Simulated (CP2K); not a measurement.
# [NH2]− (SMILES [NH2-]) at DFTB2-UFF

What is the energy change on altering one bond length of [NH2]− at DFTB2-UFF? 

Program for the calculation: CP2K 2026.2.

4 further runs of the same task are left out: 4 set aside as unsound or not needed.

## (1) Starting point

[NH2]− has 3 atoms, charge -1, and is taken as a singlet. As SMILES, `[NH2-]`. Geometry: relaxed at PBE0-D4/def2-TZVPD.

Bond lengths: N1–H2 1.027 Å, N1–H3 1.027 Å. Angles: H2–N1–H3 101.8°.

## (2) The energy at DFTB2-UFF

calc.inp

```
&FORCE_EVAL
  METHOD QS
  &DFT
    CHARGE -1
    &QS
      METHOD DFTB
      EPS_DEFAULT 1.0E-10
      &DFTB
        SELF_CONSISTENT T
        DISPERSION T
        &PARAMETER
          PARAM_FILE_PATH DFTB/scc
          PARAM_FILE_NAME scc_parameter
          UFF_FORCE_FIELD uff_table
        &END
      &END
    &END
    &POISSON
      PERIODIC NONE
      POISSON_SOLVER ANALYTIC
    &END
    &SCF
      SCF_GUESS ATOMIC
      EPS_SCF 1.0E-06
      MAX_SCF 80
      ADDED_MOS 2
      &DIAGONALIZATION
        ALGORITHM STANDARD
      &END
      &MIXING
        METHOD DIRECT_P_MIXING
        ALPHA 0.4
      &END
      &SMEAR ON
        METHOD FERMI_DIRAC
        ELECTRONIC_TEMPERATURE [K] 300
      &END
    &END
    &PRINT
      &MOMENTS
        PERIODIC F
        REFERENCE COM
        MAX_MOMENT 1
      &END
      &MO ON
        ENERGIES T
        OCCUPATION_NUMBERS T
        NDIGITS 6
        &EACH
          QS_SCF 0
        &END
        ADD_LAST NUMERIC
      &END
      &HIRSHFELD OFF
      &END
    &END
  &END
  &SUBSYS
    &CELL
      ABC 12.8 13.4 12.5
      PERIODIC NONE
    &END
    &COORD
      UNIT bohr
      N      0.6466643    -0.3836144     0.3187968
      H      0.2371606     1.5140486     0.2947973
      H     -0.8838249    -1.1304342    -0.6135941
    &END
    &TOPOLOGY
      &CENTER_COORDINATES
      &END
    &END
  &END
&END
&GLOBAL
  PROJECT calc
  RUN_TYPE ENERGY
  PRINT_LEVEL MEDIUM
&END
```

Launch:

```console
$ OMP_NUM_THREADS=1 cp2k.psmp -i calc.inp > calc.out 2>&1
```

The log of the run:

```text
CP2K| version string:                                       CP2K version 2026.2
[...]
 GLOBAL| Method name                                                        CP2K
[...]
 GLOBAL| Run type                                                         ENERGY
[...]
                             - Atoms:                                          3
[...]
                             - Spherical basis functions:                      6
[...]
 Number of electrons:                                                          8
[...]
     1 P_Mix/Diag. 0.40E+00    0.0     0.81483827        -2.4293737189 -2.43E+00
[...]
     7 DIIS/Diag.  0.79E-07    0.0     0.00000016        -2.9911721899 -2.70E-02
  *** SCF run converged in     7 steps ***
[...]
  Fermi energy:                                                 0.73859692447387
[...]
 TB_DIPOLE| Moment [Debye]         -0.48311575       0.28662148      -0.23816662
 TB_DIPOLE| Derivative [a.u.]       0.00000000       0.00000000       0.00000000
[...]
 ENERGY| Total FORCE_EVAL ( QS ) energy [hartree]             -2.991172189858705
[...]
```

Wall time 0.24 s (1 thread of Arm Neoverse V1, shared host).

## (3) The distorted shape

run.inp

```
&GLOBAL
  PROJECT run
  RUN_TYPE ENERGY
  PRINT_LEVEL MEDIUM
&END

&FORCE_EVAL
  METHOD QS
  &DFT
    CHARGE -1
    # Quickstep
    &QS
      METHOD DFTB
      EPS_DEFAULT 1.0E-10
      &DFTB
        SELF_CONSISTENT T
        DISPERSION T
        &PARAMETER
          PARAM_FILE_PATH DFTB/scc
          PARAM_FILE_NAME scc_parameter
          UFF_FORCE_FIELD uff_table
        &END
      &END
    &END
    # no periodic images
    &POISSON
      PERIODIC NONE
      POISSON_SOLVER ANALYTIC
    &END
    &SCF
      SCF_GUESS ATOMIC
      EPS_SCF 1.0E-06
      MAX_SCF 80
      ADDED_MOS 2
      &DIAGONALIZATION
        ALGORITHM STANDARD
      &END
      &MIXING
        METHOD DIRECT_P_MIXING
        ALPHA 0.4
      &END
      &SMEAR ON
        METHOD FERMI_DIRAC
        ELECTRONIC_TEMPERATURE [K] 300
      &END
    &END
    # extra output
    &PRINT
      &MOMENTS
        PERIODIC F
        REFERENCE COM
        MAX_MOMENT 1
      &END
      &MO ON
        ENERGIES T
        OCCUPATION_NUMBERS T
        NDIGITS 6
        &EACH
          QS_SCF 0
        &END
        ADD_LAST NUMERIC
      &END
      &HIRSHFELD OFF
      &END
    &END
  &END
  # atoms, cell and kinds
  &SUBSYS
    # vacuum box
    &CELL
      ABC 12.8 13.6 12.5
      PERIODIC NONE
    &END
    &COORD
      UNIT bohr
      N      0.7080879    -0.6682582     0.3223967
      H      0.2371606     1.5140486     0.2947973
      H     -0.8224013    -1.4150779    -0.6099941
    &END
    &TOPOLOGY
      &CENTER_COORDINATES
      &END
    &END
  &END
&END
```

Launch:

```console
$ OMP_NUM_THREADS=1 cp2k.psmp run.inp > run.out
```

The log of the run:

```text
CP2K| version string:                                       CP2K version 2026.2
[...]
 GLOBAL| Method name                                                        CP2K
[...]
 GLOBAL| Run type                                                         ENERGY
[...]
                             - Atoms:                                          3
[...]
                             - Spherical basis functions:                      6
[...]
 Number of electrons:                                                          8
[...]
     1 P_Mix/Diag. 0.40E+00    0.0     0.81625627        -2.4564733687 -2.46E+00
[...]
    10 DIIS/Diag.  0.82E-08    0.0     6.9031E-09        -2.9826673846 -1.28E-11
  *** SCF run converged in    10 steps ***
[...]
  Fermi energy:                                                 0.55475045012539
[...]
 TB_DIPOLE| Moment [Debye]         -0.44735773      -0.07518777      -0.25715176
 TB_DIPOLE| Derivative [a.u.]       0.00000000       0.00000000       0.00000000
[...]
 ENERGY| Total FORCE_EVAL ( QS ) energy [hartree]             -2.982667384587212
[...]
```

It took 0.24 s on 1 thread of Arm Neoverse V1, shared host.

## (4) Results

At DFTB2-UFF:

```
                                                         quantity        value
                                        first shape: total energy  -2.99117 Eh
                                         first shape: HOMO energy      6.44 eV
                                         first shape: LUMO energy     21.01 eV
                                       first shape: HOMO–LUMO gap     14.57 eV
                                   first shape: dispersion energy  9.71 kJ/mol
                                    distorted shape: total energy  -2.98267 Eh
                                     distorted shape: HOMO energy      6.26 eV
                                     distorted shape: LUMO energy     16.01 eV
                                   distorted shape: HOMO–LUMO gap      9.75 eV
                               distorted shape: dispersion energy  9.49 kJ/mol
energy change with the N1–H2 bond stretched from 1.027 to 1.181 Å     0.231 eV
```

In words: With the N1–H2 bond stretched from 1.027 to 1.181 Å the energy rises by 0.23 eV (22.3 kJ/mol). The first shape isn't relaxed at this level, so the change isn't measured from a minimum. The HOMO (first shape) lies at positive energy, 6.44 eV: the electron is unbound at this level or held by a compact basis; values depend on the basis. The HOMO (distorted shape) lies at positive energy, 6.26 eV: the electron is unbound at this level or held by a compact basis; values depend on the basis.
